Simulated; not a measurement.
**CH4BCl: molecular dynamics**

Aim: follow the molecule's vibrations and see whether its bonds hold. The start is relaxed first. Runs: 150 steps of 0.5 fs under a Langevin thermostat at 1500 K; 150 steps of 1 fs under a Langevin thermostat at 700 K. SMILES of the start: CBCl.

Program: an electronic-structure code. Level of theory: RKS B3LYP/def2-SVP. These are calculated values, not measurements.

### Step 1. The system as given

Bond lengths: B1–Cl2 1.860 Å, B1–C3 1.600 Å, C3–H4 1.110 Å, C3–H5 1.110 Å, C3–H6 1.110 Å, B1–H7 1.190 Å. Angles: Cl2–B1–C3 120.0°, Cl2–B1–H7 120.0°, C3–B1–H7 120.0°, B1–C3–H4 109.5°, B1–C3–H5 109.5°, B1–C3–H6 109.5°, H4–C3–H5 109.4°, H4–C3–H6 109.4°, H5–C3–H6 109.4°.

Structure file:

```xyz
7

B     0.0000    0.0000    0.0000
Cl    0.0000    0.0000    1.8600
C     1.3856    0.0000   -0.8000
H     1.7152   -1.0462   -0.9702
H     1.2491    0.5080   -1.7774
H     2.1552    0.5381   -0.2082
H    -1.0305    0.0000   -0.5950
```

### Step 2. Preparing the start

File input.yaml:

```yaml
crystal:
  periodic: [false, false, false]
  atoms:
    - { symbol: B, position_ang: [0.0, 0.0, 0.0] }
    - { symbol: Cl, position_ang: [0.0, 0.0, 1.86] }
    - { symbol: C, position_ang: [1.3856, 0.0, -0.8] }
    - { symbol: H, position_ang: [1.7152, -1.0462, -0.9702] }
    - { symbol: H, position_ang: [1.2491, 0.508, -1.7774] }
    - { symbol: H, position_ang: [2.1552, 0.5381, -0.2082] }
    - { symbol: H, position_ang: [-1.0305, 0.0, -0.595] }
basis:
  gaussian: { orbitals: def2-SVP }
hamiltonian:
  xc: b3lyp
relax:
  f_tol: 0.02
  max_steps: 40
```

Run with:

```sh
> dft run input.yaml --threads 1 --pin off --max-ram 2048MiB --backend cpu --events-out ev --progress --plain --runs-dir out
```

What it wrote (excerpt; [...] marks lines left out):

```text
Warning: RAYON_NUM_THREADS=1 ignored (pool sized by the plan → 1); use --threads N
[...]
Functional definition: B3LYP
[...]
719 factors; integrals over basis functions are off by at most 3.5e-4 eV
[...]
mean field -14297.46756736 eV, -525.4222419288 hartree, gradient 1.0e-5 eV, S^2 0.000000; 0 other end points of the search recorded, 0 dependent functions left out
[...]
reference -14297.46777246 eV, -525.4222494661 hartree; 16, 16 occupied and 50, 50 virtual orbitals, 719 factors
relax step   1: F+E_penalty+E_count = -14297.46756736 eV  Δ(F+E_penalty+E_count) = +0.000e0 eV  max|allowed force component| = 1.799e0 eV/Å  Δτ_max = 0.0000 Å  (24 SCF iters, accepted)
[...]
relax step   4: F+E_penalty+E_count = -14297.61902412 eV  Δ(F+E_penalty+E_count) = +1.313e-3 eV  max|allowed force component| = 3.445e-1 eV/Å  Δτ_max = 0.0469 Å  (25 SCF iters, rejected (line search))
[...]
relax step   7: F+E_penalty+E_count = -14297.63117864 eV  Δ(F+E_penalty+E_count) = -2.456e-3 eV  max|allowed force component| = 1.631e-2 eV/Å  Δτ_max = 0.0597 Å  (25 SCF iters, accepted)
[...]
relax step  10: F+E_penalty+E_count = -14297.63236848 eV  Δ(F+E_penalty+E_count) = -5.688e-4 eV  max|allowed force component| = 9.465e-3 eV/Å  Δτ_max = 0.0229 Å  (24 SCF iters, accepted)
[...]
relax step  13: F+E_penalty+E_count = -14297.63260464 eV  Δ(F+E_penalty+E_count) = -1.081e-4 eV  max|allowed force component| = 1.271e-2 eV/Å  Δτ_max = 0.0171 Å  (25 SCF iters, accepted)
[...]
relax step  14: F+E_penalty+E_count = -14297.63264019 eV  Δ(F+E_penalty+E_count) = -3.555e-5 eV  max|allowed force component| = 1.040e-2 eV/Å  Δτ_max = 0.0201 Å  (24 SCF iters, accepted)
719 factors; integrals over basis functions are off by at most 3.4e-4 eV
mean field -14297.63264019 eV, -525.4283082435 hartree, gradient 1.2e-5 eV, S^2 0.000000; 1 other end points of the search recorded, 0 dependent functions left out
[...]
reference -14297.63284389 eV, -525.4283157294 hartree; 16, 16 occupied and 50, 50 virtual orbitals, 719 factors
Total energy: -14297.63284389 eV, -525.4283157294 hartree
Atom 0 at     0.036919    -0.039772     0.020145 Å, force    -0.003594    -0.000558     0.005232 eV/Å
Atom 1 at    -0.068678     0.322567     1.743291 Å, force     0.002050    -0.001436    -0.010401 eV/Å
Atom 2 at     1.386285     0.013107    -0.755968 Å, force     0.000653    -0.001846    -0.007771 eV/Å
Atom 3 at     1.573569    -0.974609    -1.218657 Å, force    -0.001726     0.008801     0.003659 eV/Å
Atom 4 at     1.287411     0.711652    -1.608393 Å, force     0.001049    -0.006810     0.009298 eV/Å
Atom 5 at     2.260986     0.299377    -0.154778 Å, force    -0.002612     0.000099    -0.001904 eV/Å
Atom 6 at    -1.001892    -0.332423    -0.516439 Å, force     0.004180     0.001751     0.001886 eV/Å
Dipole moment:     0.133498    -0.025377    -0.212706 e Å
```

It took 27 s on 1 thread of Arm Neoverse V1, shared host; peak memory 0.13 GiB.

Step by step:

| step | energy from step 1 (eV) | largest force component (eV/Å) |
| --- | --- | --- |
| 1 | 0.0000 | 1.7992 |
| 2 | -0.1282 | 0.8380 |
| 3 | -0.1528 | 0.2483 |
| 4x | -0.1515 | 0.3445 |
| 5 | -0.1578 | 0.0601 |
| 6 | -0.1612 | 0.0633 |
| 7 | -0.1636 | 0.0163 |
| 8 | -0.1639 | 0.0996 |
| 9 | -0.1642 | 0.0817 |
| 10 | -0.1648 | 0.0095 |
| 11 | -0.1649 | 0.0260 |
| 12x | -0.1629 | 0.1331 |
| 13 | -0.1650 | 0.0127 |
| 14 | -0.1651 | 0.0104 |

Step 1 is the start. 2 steps were tried and not accepted (marked x).

After: Bond lengths: B1–Cl2 1.764 Å, B1–C3 1.558 Å, C3–H4 1.107 Å, C3–H5 1.107 Å, C3–H6 1.099 Å, B1–H7 1.205 Å. Angles: Cl2–B1–C3 122.1°, Cl2–B1–H7 115.7°, C3–B1–H7 122.2°, B1–C3–H4 108.9°, B1–C3–H5 109.1°, B1–C3–H6 115.2°, H4–C3–H5 104.9°, H4–C3–H6 109.1°, H5–C3–H6 109.1°.

### Step 3. Run 1

150 steps of 0.5 fs under a Langevin thermostat at 1500 K, from the relaxed start.

File input.yaml:

```yaml
crystal:
  periodic: [false, false, false]
  atoms:
    - { symbol: B, position_ang: [0.036919, -0.039772, 0.020145] }
    - { symbol: Cl, position_ang: [-0.068678, 0.322567, 1.743291] }
    - { symbol: C, position_ang: [1.386285, 0.013107, -0.755968] }
    - { symbol: H, position_ang: [1.573569, -0.974609, -1.218657] }
    - { symbol: H, position_ang: [1.287411, 0.711652, -1.608393] }
    - { symbol: H, position_ang: [2.260986, 0.299377, -0.154778] }
    - { symbol: H, position_ang: [-1.001892, -0.332423, -0.516439] }
basis:
  gaussian: { orbitals: def2-SVP }
hamiltonian:
  xc: b3lyp
md:
  timestep: 0.5
  n_steps: 150
  ensemble: nvt_langevin
  temperature: 1500.0
  initial_velocities: maxwell_boltzmann
  seed: 677932
  friction: 0.001
```

Run with:

```sh
> dft run input.yaml --threads 1 --pin off --max-ram 2048MiB --backend cpu --events-out ev --progress --plain --runs-dir out
```

What it wrote (excerpt; [...] marks lines left out):

```text
Warning: RAYON_NUM_THREADS=1 ignored (pool sized by the plan → 1); use --threads N
[...]
[... 1 set-up line as earlier in the session ...]
[...]
719 factors; integrals over basis functions are off by at most 3.4e-4 eV
[...]
mean field -14297.63265266 eV, -525.4283087018 hartree, gradient 8.4e-6 eV, S^2 0.000000; 0 other end points of the search recorded, 0 dependent functions left out
[...]
reference -14297.63285581 eV, -525.4283161672 hartree; 16, 16 occupied and 50, 50 virtual orbitals, 719 factors
md step     0: t =     0.00 fs  T =  1285.7 K  F+E_penalty+E_count = -14297.63265266 eV  E_kin = 1.163340 eV  (24 SCF iters)
[...]
md step    19: t =     9.50 fs  T =   654.4 K  F+E_penalty+E_count = -14297.02276783 eV  E_kin = 0.592128 eV  (25 SCF iters)
[...]
md step    38: t =    19.00 fs  T =   590.0 K  F+E_penalty+E_count = -14296.98079175 eV  E_kin = 0.533875 eV  (25 SCF iters)
[...]
md step    57: t =    28.50 fs  T =   832.0 K  F+E_penalty+E_count = -14297.15763241 eV  E_kin = 0.752849 eV  (26 SCF iters)
[...]
md step    74: t =    37.00 fs  T =   678.5 K  F+E_penalty+E_count = -14297.10395722 eV  E_kin = 0.613907 eV  (25 SCF iters)
md step    75: t =    37.50 fs  T =   737.2 K  F+E_penalty+E_count = -14297.14981430 eV  E_kin = 0.666992 eV  (26 SCF iters)
```

### Step 4. More of the same log: dynamics from the start

The log, continued (excerpt; [...] marks lines left out):

```text
md step    76: t =    38.00 fs  T =   824.4 K  F+E_penalty+E_count = -14297.21273172 eV  E_kin = 0.745952 eV  (26 SCF iters)
[...]
md step    94: t =    47.00 fs  T =   634.8 K  F+E_penalty+E_count = -14297.02249636 eV  E_kin = 0.574337 eV  (25 SCF iters)
[...]
md step   112: t =    56.00 fs  T =   861.5 K  F+E_penalty+E_count = -14297.21333262 eV  E_kin = 0.779488 eV  (25 SCF iters)
[...]
md step   130: t =    65.00 fs  T =   816.2 K  F+E_penalty+E_count = -14297.15217254 eV  E_kin = 0.738470 eV  (25 SCF iters)
[...]
md step   148: t =    74.00 fs  T =   854.0 K  F+E_penalty+E_count = -14297.11549197 eV  E_kin = 0.772697 eV  (25 SCF iters)
[...]
md step   149: t =    74.50 fs  T =   851.3 K  F+E_penalty+E_count = -14297.10537956 eV  E_kin = 0.770295 eV  (26 SCF iters)
[...]
md step   150: t =    75.00 fs  T =   818.2 K  F+E_penalty+E_count = -14297.09247613 eV  E_kin = 0.740334 eV  (24 SCF iters)
Total energy: -14297.09267674 eV, -525.4084649526 hartree
Atom 0 at    -0.067251     0.742786     0.145547 Å, force     3.629402    -2.203195     0.494323 eV/Å
Atom 1 at     0.016376    -0.104209     1.747358 Å, force    -0.623348     0.629153    -0.545314 eV/Å
Atom 2 at     1.196360     0.278805    -0.823872 Å, force    -2.158947    -1.132188     3.739305 eV/Å
Atom 3 at     1.910894    -0.331224    -0.165765 Å, force    -0.926187     0.436127    -1.298697 eV/Å
Atom 4 at     0.588478    -0.269352    -1.542648 Å, force     0.376123    -0.729418    -0.710948 eV/Å
Atom 5 at     1.695867     1.065614    -1.274574 Å, force     1.137604     1.934517    -1.367923 eV/Å
Atom 6 at    -0.924260     1.444368    -0.109889 Å, force    -1.434647     1.065004    -0.310745 eV/Å
Dipole moment:     0.017927     0.079868    -0.224207 e Å
```

It took 4.3 min on 1 thread of Arm Neoverse V1, shared host; peak memory 0.11 GiB.

### Step 5. The trajectory

One step in 11; energies are changes from step 0:

| time (fs) | T (K) | potential energy change (meV/atom) |
| --- | --- | --- |
| 0.0 | 1286 | 0.0 |
| 5.5 | 779 | 72.4 |
| 11.0 | 876 | 53.5 |
| 16.5 | 699 | 79.8 |
| 22.0 | 878 | 55.9 |
| 27.5 | 798 | 72.0 |
| 33.0 | 925 | 55.3 |
| 38.5 | 866 | 50.2 |
| 44.0 | 646 | 81.1 |
| 49.5 | 630 | 89.5 |
| 55.0 | 826 | 64.9 |
| 60.5 | 753 | 78.7 |
| 66.0 | 750 | 78.9 |
| 71.5 | 712 | 91.7 |
| 75.0 | 818 | 77.2 |

time (fs), T (K) and a bar:
```
      0.0       1286 ##############################
      3.5        827 ###########
      6.5        797 ##########
     10.0        732 #######
     13.0        757 ########
     16.5        699 ######
     19.5        567 
     23.0        911 ##############
     26.0        718 ######
     29.5        800 ##########
     32.5        853 ############
     36.0        656 ####
     39.0        953 ################
     42.5        626 ##
     45.5        702 ######
     49.0        582 #
     52.0       1022 ###################
     55.5        838 ###########
     58.5        806 ##########
     62.0        879 #############
     65.0        816 ##########
     68.5        680 #####
     71.5        712 ######
     75.0        818 ##########
```

(Part 1 of 2 ends here.)
